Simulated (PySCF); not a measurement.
Method: PySCF, delta-SCF UKS SCAN, pcX-2 on the ionised atom, pcseg-1 elsewhere, spin-free X2C. Geometries: PBE0-D3(BJ)/def2-SVP; isolated species, one conformer each. Values against the vacuum level.

Task: Order these sites by rising C 1s binding energy.
A. C3 in `[CH3:1][O:2][CH:3]1[CH:4]=[CH:5]1`
B. C4 in `[O:1]=[C:2]1[CH2:3][CH2:4][CH2:5]1`
C. C2 in `[N:1]#[C:2][CH:3]([F:4])[F:5]`
D. C1 in `[CH3:1][O:2][C:3]1=[CH:4][CH2:5]1`
E. C5 in `[O:1]=[S:2]1(=[O:3])[CH:4]=[CH:5][CH:6]=[CH:7]1`
F. C2 in `[CH3:1][CH:2]([CH3:3])[O-:4]`

Result: F (285.80 eV), B (291.09 eV), E (291.74 eV), A (292.40 eV), D (292.66 eV), C (293.56 eV).

From the lowest up, the atoms are bonded to: O, 2 C and H in a species of charge -1 (285.80); 2 C and 2 H (291.09); C (double bond), C and H (291.74); O, 2 C and H (292.40); O and 3 H (292.66); N (triple bond) and C (293.56).

Task: Order these sites by rising O 1s binding energy.
A. Oxygen in `C1=CC1OC`
B. Oxygen in `O=S1(=O)C=CC=C1`
C. Oxygen in `CC(C)[O-]`
D. Oxygen in `O=C(F)F`

Result: C (528.57 eV), B (537.75 eV), A (538.13 eV), D (540.44 eV).

From the lowest up, the atoms are bonded to: C in a species of charge -1 (528.57); S (double bond) (537.75); 2 C (538.13); C (double bond) (540.44).

1 of these hole states is spin-contaminated (⟨S²⟩ 0.92, against 0.75; counted from 0.85) and less certain. The basis sets have no added diffuse functions, a weakness for anions.

Cost: 7 timed runs behind this (inputs of 4 to 11 atoms) took 3.7 to 42 s of wall time each (median 19 s), on one thread of various Arm Neoverse and Intel Xeon processors (where recorded). Some hosts were shared with other jobs, which can slow a run.
